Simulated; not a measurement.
This script makes vertical energies of changing the electron count of C3H6O2, SMILES CC=C(O)O with the program, Python API.

Script `ip_c3h6o2.py`:
```python
"""Removing and adding an electron on C3H6O2 at fixed geometry."""

from dataclasses import dataclass

import dft as az
from rdkit import Chem
from rdkit.Chem import AllChem


@dataclass
class RunConfig:
    basis: str = "def2-SVPD"
    functional: str = "CAM-B3LYP"


cfg = RunConfig()


def energy(molecule, charge=0, unpaired=0):
    calc = (
        molecule.calculation()
        .basis(gaussian=cfg.basis)  # the orbital basis, by name
        .functional(cfg.functional)
    )
    if charge:
        calc = calc.charge(charge)
    if unpaired:
        calc = calc.spin("collinear", total=unpaired)
    return calc.run().report["free_energy_ev"]

# start geometry from RDKit
rd = Chem.AddHs(Chem.MolFromSmiles("CC=C(O)O"))
AllChem.EmbedMolecule(rd, randomSeed=256)
AllChem.UFFOptimizeMolecule(rd)
system = az.Crystal.molecule()
for atom, xyz in zip(rd.GetAtoms(), rd.GetConformer().GetPositions()):
    system = system.atom(atom.GetSymbol(), xyz.round(5).tolist())

# delta-SCF style differences, no relaxation
parent = energy(system, 0, 0)
cation = energy(system, 1, 1)
print(f"E(N)   = {parent:.5f} eV")
print(f"E(N-1) = {cation:.5f} eV  (1 unpaired)")
print(f"vertical ionisation energy {cation - parent:.3f} eV")
anion = energy(system, -1, 1)
print(f"E(N+1) = {anion:.5f} eV  (1 unpaired)")
print(f"vertical electron affinity {parent - anion:.3f} eV" + ("" if anion < parent else " (unbound in this basis)"))
print(f"fundamental gap IP - EA = {cation + anion - 2 * parent:.3f} eV")
```

What does it cost to change the electron count at this fixed geometry?

At this unrelaxed geometry removing an electron costs 8.23 eV and an added one is unbound in this basis (by 1.31 eV).

What the script printed:

```console
$ python ip_c3h6o2.py
E(N)   = -7293.83673 eV
E(N-1) = -7285.60959 eV  (1 unpaired)
vertical ionisation energy 8.227 eV
E(N+1) = -7292.52332 eV  (1 unpaired)
vertical electron affinity -1.313 eV (unbound in this basis)
fundamental gap IP - EA = 9.541 eV
```

What to keep in mind:
- Total energies depend on the basis set; only differences at equal settings carry meaning.
- The geometry is a force-field or estimated start, not a minimum of this method, and the basis set is short of its limit. All parts are taken at fixed geometry, without zero-point energy. At an unrelaxed start these energies can be a whole eV from those at the minimum, and a small affinity can change sign.
- A negative electron affinity means that the anion is unbound here; its size hangs on the basis and tends to about zero as the basis grows, and so does its part in any gap built on it.
- Wall time of the script: 37 s on 1 thread of Arm Neoverse V1, with other jobs on the host, peak memory 0.62 GiB.
